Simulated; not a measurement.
Reaction: CH3Cl (SMILES CCl) → CH3Cl+ (parent SMILES CCl, doublet) + e-
Each species at its own B3LYP-D3(BJ)/def2-TZVP minimum.

Quantity: adiabatic ionisation energy (0 K, harmonic B3LYP-D3(BJ) zero-point energies), in eV. Open shells are spin-unrestricted; no spin-orbit coupling. CBS(X,Y): correlation extrapolated as X^-3, Hartree-Fock from the larger set. A bracket is a step between two methods taken in the basis named. The functionals are non-relativistic, so their misses hold any scalar relativity. Double hybrids freeze cores in their MP2 part. '+ core + X2C': CCSD(T) terms for core correlation (cc-pwCVTZ, 1s frozen past Ne) and scalar relativity (cc-pVTZ-DK).

Measured: 11.26 eV (CCCBDB table in ASE).

Q: How far off this value is PBE/def2-TZVPD, in which direction, and which of these levels come nearer: r2SCAN/def2-TZVPD, B3LYP/def2-TZVPD, wB97M-V/def2-TZVPD, B2PLYP/def2-TZVPD, CCSD(T)/CBS(cc-pV(T+d)Z,cc-pV(Q+d)Z) + core + X2C?

A: PBE gives 10.87 eV, 0.39 eV below it. Errors of the others: r2SCAN/def2-TZVPD -0.30; B3LYP/def2-TZVPD -0.19; wB97M-V/def2-TZVPD -0.15; B2PLYP/def2-TZVPD -0.18; CCSD(T)/CBS(cc-pV(T+d)Z,cc-pV(Q+d)Z) + core + X2C 0.04; CCSD(T)/CBS(cc-pV(T+d)Z,cc-pV(Q+d)Z) + [CCSDT(Q) - CCSD(T)]/cc-pV(T+d)Z + core + X2C 0.03 eV. Nearer than PBE: r2SCAN/def2-TZVPD, B3LYP/def2-TZVPD, wB97M-V/def2-TZVPD, B2PLYP/def2-TZVPD, CCSD(T)/CBS(cc-pV(T+d)Z,cc-pV(Q+d)Z) + core + X2C, CCSD(T)/CBS(cc-pV(T+d)Z,cc-pV(Q+d)Z) + [CCSDT(Q) - CCSD(T)]/cc-pV(T+d)Z + core + X2C.
